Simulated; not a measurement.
PBE against CCSD(T) for hydrogen fluoride. Each level is taken at its own relaxed geometries (where no basis is named, def2-TZVP; correlated levels with the program's default frozen cores; DFT functionals carry a dispersion term only where D3 is named; B3LYP without a tag has the VWN-RPA local term).

The structure compared is the lowest at CCSD(T) among those that both levels reach and that pass the checks made (modes over 15 cm⁻¹, clear bonding, no singlet with degenerate open orbitals and, where defined, T1 under 0.022 for singlets or 0.03 for open shells and <S²> within 0.1 of the pure value). Its geometry at PBE:

```xyz
2

F      0.4660     0.0072    -0.0080
H     -0.4660    -0.0072     0.0080
```
Charge 0, spin multiplicity 1.

| quantity | B3LYP/6-31G* | PBE | r2SCAN | r2SCANh | PBE0 | CAM-B3LYP | MP2 | CCSD(T) |
|---|---|---|---|---|---|---|---|---|
| mean F–H bond of the singlet (Å) | 0.934 | 0.932 | 0.923 | 0.920 | 0.920 | 0.924 | 0.922 | ___ |
| highest mode of the singlet (cm⁻¹) | 3976 | 3972 | 4088 | 4141 | 4153 | 4106 | 4143 | ___ |

Question: Estimate the withheld CCSD(T) values from the levels shown.

Answer: 
- mean F–H bond of the singlet (Å), CCSD(T): 0.921
- highest mode of the singlet (cm⁻¹), CCSD(T): 4141

PBE − CCSD(T): mean F–H bond of the singlet (Å) +0.011; highest mode of the singlet (cm⁻¹) -169.

Singlets are restricted at MP2, CCSD(T). Singlets are unrestricted at B3LYP/6-31G*, PBE, r2SCAN, r2SCANh, PBE0, CAM-B3LYP. CCSD(T) started from a stationary point reached with r2SCANh/def2-TZVP; MP2 started from a stationary point reached with r2SCANh/def2-TZVP. Multiplicity 3 is left out (unconverged or unlike at the two levels, or too high above the lowest end found). Multiplicity 5 is left out (unconverged or unlike at the two levels, or too high above the lowest end found). 

CCSD(T) is a level with limits of its own, so these are differences from it and not errors. Differences are taken before rounding.
Bonds are judged by distance (1.2 times the sum of covalent radii, 1.32 for bridging hydrogen, 1.5 where pieces are held stiffly; atoms across a flat four-ring of two O, N, S or halogen bridges, and doubly bridged s-block atoms, are not joined).
